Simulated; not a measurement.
Consider the formal loss of a carbene: `C=C(Cl)OCC` → `C=C(Cl)OC` + `[CH2]` (triplet).

Computed with an electronic-structure code on PBE0-D4/def2-TZVP structures; ΔE is electronic, products minus reactants. CCSD(T)/CBS is the MP2 limit (def2-TZVPP, def2-QZVPP) plus CCSD(T) − MP2 in def2-TZVPP, frozen cores. This one scheme is used for every species. DFT in def2-TZVPP. Triplets are unrestricted, without spin–orbit coupling. One conformer a species, not always the lowest.

`C=C(Cl)OCC`:

Z-matrix (Å, degrees):
```
C
O 1 1.430
C 1 1.504 2 107.7
H 1 1.094 2 109.3 3 -121.1
H 1 1.096 2 108.7 3 121.0
C 2 1.334 1 117.4 3 -178.1
H 3 1.091 1 110.6 2 -60.2
H 3 1.091 1 111.0 2 60.3
H 3 1.092 1 109.8 2 -179.8
Cl 6 1.748 2 115.5 1 -55.8
C 6 1.324 2 123.6 1 128.1
H 11 1.082 6 119.0 2 -4.7
H 11 1.079 6 121.1 2 173.7
```

`C=C(Cl)OC`:

Z-matrix (Å, degrees):
```
C
O 1 1.420
H 1 1.088 2 105.9
H 1 1.092 2 111.1 3 -119.1
H 1 1.094 2 110.6 3 118.9
C 2 1.336 1 117.3 3 -176.7
Cl 6 1.746 2 115.6 1 -52.9
C 6 1.324 2 123.4 1 131.0
H 8 1.082 6 119.0 2 -4.9
H 8 1.079 6 121.1 2 173.6
```

`[CH2]` (triplet):

```xyz
3

C    -0.247    0.082   -0.093
H     0.437    0.905    0.045
H    -0.190   -0.986    0.048
```

CCSD(T)/CBS gives +4.66 eV.

Q: Another level gave +4.65 eV. Which?
A. PBE/def2-TZVPP
B. ωB97X-V/def2-TZVPP
C. PBE-D4/def2-TZVPP
D. B2PLYP/def2-TZVPP

A: A. PBE 4.65, PBE-D4 4.71, ωB97X-V 4.76, B2PLYP 4.55 eV.

Largest T1 diagnostic among the species: 0.011.

In def2-TZVPP, CCSD(T) changes the Hartree–Fock value by +1.40 eV (the triples alone add +0.11 eV) and MP2 changes it by +1.53 eV. The D4 term adds +0.09 eV with B3LYP and +0.05 eV with PBE0; it sums over pairs of atoms, weighted by their polarisabilities, and B3LYP, whose exchange is more repulsive, gets the larger term. From PBE to PBE0 (25 % exact exchange), in def2-TZVPP and without D4, ΔE moves by −0.07 eV.

B3LYP here is the variant with VWN-RPA as its local correlation; programs differ in this.

CCSD(T)/CBS has its own doubt, a few kJ/mol and more with outer-core shells, so smaller differences from it don't rank the levels.

Wall times of runs on species here (3 to 13 atoms): PBE0-D4/def2-TZVP vibrational analysis, 1.9 s on 2 threads; PBE0-D4/def2-TZVPP single point (3 runs), 0.5 to 7 s each on 2 to 4 threads, plus one NVIDIA H100 GPU for one of the runs; CCSD(T)/def2-TZVPP single point (3 runs), 1 s to 1.7 min each on 2 to 4 threads, plus one NVIDIA H100 GPU for one of the runs; PBE0-D4/def2-TZVP relaxation (3 runs), 2.4 to 33 s each on 2 to 4 threads, plus one NVIDIA H100 GPU for one of the runs. They ran on AMD EPYC 7R13 or Arm Neoverse V2. The hosts and some GPUs were shared with other jobs. The program was a development build.
